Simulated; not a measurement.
# 1T (CdI2-type) TiTe₂: lattice parameter c by level of theory

No measured value is used here.

Question: Put these levels in order of the lattice parameter c that they give for 1T (CdI2-type) TiTe₂, smallest first: LDA, PBE, PBE0, PBEsol, r²SCAN+rVV10.

Answer: LDA (6.335 Å), PBEsol (6.444 Å), r²SCAN+rVV10 (6.591 Å), PBE (6.962 Å), PBE0 (7.037 Å)

LDA, PBE0, PBE, PBEsol: the cell comes from a level without a dispersion term, which matters for the spacing of layers, chains or molecules. Cutoffs and k meshes differ between the levels. The program's density-functional and Hartree–Fock values are scalar-relativistic unless marked +SOC, with PAW data made under PBE.
